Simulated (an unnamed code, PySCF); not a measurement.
Gas-phase reaction (SMILES): O=C(O)C(F)(F)F + 7 [H][H] (H2) → 2 C (CH4) + 3 F (HF) + 2 O (H2O); energy of full hydrogenation.

Structures are relaxed separately at B3LYP-D3(BJ)/def2-TZVP in the unnamed code, one conformer each, not searched for the lowest. Valence correlation only, unless marked. Spin-orbit coupling is left out. No relativistic terms. CBS marks a two-point X^-3 extrapolation of the correlation energy; Hartree-Fock from the larger set. [CCSD(T)-MP2]/basis is that difference in the basis named. Thermal terms are rigid-rotor harmonic-oscillator values from B3LYP-D3(BJ) frequencies (unnamed code or PySCF) at 298.15 K and 1 atm. 1 Eh = 627.5095 kcal/mol.

| species | E, RI-MP2/CBS(cc-pVTZ,cc-pVQZ)+[CCSD(T)-MP2]/cc-pVTZ (unnamed code) (Eh) | E, PBE/def2-TZVPD (unnamed code) (Eh) | H - E (Eh) |
|---|---|---|---|
| O=C(O)C(F)(F)F | -526.41711 | -526.52284 | 0.04590 |
| [H][H] (H2) | -1.17529 | -1.16589 | 0.01336 |
| C (CH4) | -40.46125 | -40.46301 | 0.04840 |
| F (HF) | -100.39237 | -100.39521 | 0.01259 |
| O (H2O) | -76.37659 | -76.38111 | 0.02495 |

**Question.** Work out ΔE and ΔH at 298.15 K at the first level, then ΔH at the second.

**Answer.** 
1. ΔE = [2×(-40.46125) + 3×(-100.39237) + 2×(-76.37659)] - [(-526.41711) + 7×(-1.17529)] = -0.20865 Eh = -130.9 kcal/mol at RI-MP2/CBS(cc-pVTZ,cc-pVQZ)+[CCSD(T)-MP2]/cc-pVTZ.
2. The terms H - E add up to 0.04505 Eh, so ΔH = (-0.20865 + (0.04505))×627.5095 = -102.7 kcal/mol.
3. At PBE/def2-TZVPD the same steps give ΔE = -119.1 and ΔH = -90.8 kcal/mol, a shift of +11.9 from the first level.
4. Tabulated enthalpies of formation (O=C(O)C(F)(F)F -246.5 kcal/mol, CRC Handbook; [H][H] (H2) 0.0 kcal/mol, zero by definition; C (CH4) -17.8 kcal/mol, ATcT 1.112; F (HF) -65.2 kcal/mol, ATcT 1.112; O (H2O) -57.8 kcal/mol, ATcT 1.112) give ΔH = -100.3, so the errors are -2.4 and +9.5 kcal/mol; the tables hold anharmonic motion, scalar relativity, and any other conformers, which both levels lack, and core correlation, which the frozen-core level lacks. G2/97 and CRC values are older and not checked against later work.
